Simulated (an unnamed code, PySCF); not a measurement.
# CH6Si (SMILES C[SiH3]): properties at several levels of theory

**Molecular properties.** Dipole moment: 0.77 D (B3LYP/def2-TZVPD, PySCF) [1]. Dipole moment: 0.75 D (HF/def2-TZVPD, PySCF) [2]. Dipole moment: 0.82 D (PBE/def2-TZVPD, PySCF) [1]. Highest occupied level: -8.99 eV (B3LYP/def2-TZVPD, PySCF) [1]. Highest occupied level: -12.42 eV (HF/def2-TZVPD, PySCF) [2]. Highest occupied level: -7.90 eV (PBE/def2-TZVPD, PySCF) [1]. Mean static polarisability: 43.5 bohr³ (B3LYP/def2-TZVPD, PySCF) [1]. Mean static polarisability: 40.4 bohr³ (HF/def2-TZVPD, PySCF) [2]. Mean static polarisability: 44.9 bohr³ (PBE/def2-TZVPD, PySCF) [1]. Orbital gap: 8.92 eV (B3LYP/def2-TZVPD, PySCF) [1]. Orbital gap: 14.43 eV (HF/def2-TZVPD, PySCF) [2]. Orbital gap: 7.43 eV (PBE/def2-TZVPD, PySCF) [1]. Atomisation energy: 628.3 kcal/mol (CCSD(T)/CBS(cc-pV(Q+d)Z,cc-pV(5+d)Z) + [CCSDT(Q) - CCSD(T)]/cc-pV(T+d)Z + core + X2C, the unnamed code) [3].

[1] gas phase, geometry B3LYP-D3(BJ)/def2-TZVP. [2] gas phase, geometry PBE0-D3(BJ)/def2-TZVP. [3] electronic, to ground-state atoms. No spin-orbit coupling.

Each value carries the errors of the level beside it; levels differ from row to row.
